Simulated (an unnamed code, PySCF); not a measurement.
Complex: C2H4 (SMILES C=C) (first 6 atoms) with CH2O (SMILES C=O); geometry from B3LYP-D3(BJ)/def2-TZVP, rigid monomers moved along the line of their centres of mass till C2···C7 is 2.96 Å.
(charge 0, multiplicity 1):
```xyz
10

C     -0.64136    -0.46970     0.31486
C      0.20910     0.54510     0.24642
H     -0.35364    -1.42339     0.74033
H     -1.65579    -0.38898    -0.05692
H     -0.07440     1.49796    -0.18426
H      1.22467     0.46002     0.61345
C     -0.18254     0.20853     3.16047
O      0.70978    -0.50571     3.52516
H     -0.02547     1.27997     2.93315
H     -1.21821    -0.15938     3.03263
```

Counterpoise-corrected where a basis set is named; no monomer relaxation.

Cores are frozen in the correlated methods. CBS: X⁻³ extrapolation of the correlation energy, Hartree–Fock from the larger set.

Run with the unnamed code (Gaussian orbitals); PySCF for the dispersion terms.

PBE/def2-TZVPPD gives -15.7 meV for the interaction energy.

How do the other levels lie against it? Give each less PBE: PBE-D3(BJ)/def2-TZVPPD, r2SCAN/def2-TZVPPD, PBE0/def2-TZVPPD, wB97M-V/def2-TZVPPD, MP2/CBS(aug-cc-pVDZ, aug-cc-pVTZ), MP2/CBS(aug-cc-pVDZ, aug-cc-pVTZ) + ΔCCSD(T)/aug-cc-pVDZ.

PBE-D3(BJ)/def2-TZVPPD -66.1; r2SCAN/def2-TZVPPD -45.1; PBE0/def2-TZVPPD 7.3; wB97M-V/def2-TZVPPD -31.6; MP2/CBS(aug-cc-pVDZ, aug-cc-pVTZ) -41.0; MP2/CBS(aug-cc-pVDZ, aug-cc-pVTZ) + ΔCCSD(T)/aug-cc-pVDZ -22.9 meV. 1 of 6 lie above PBE; the widest gap is to PBE-D3(BJ)/def2-TZVPPD.

The unnamed code is an electronic-structure program.
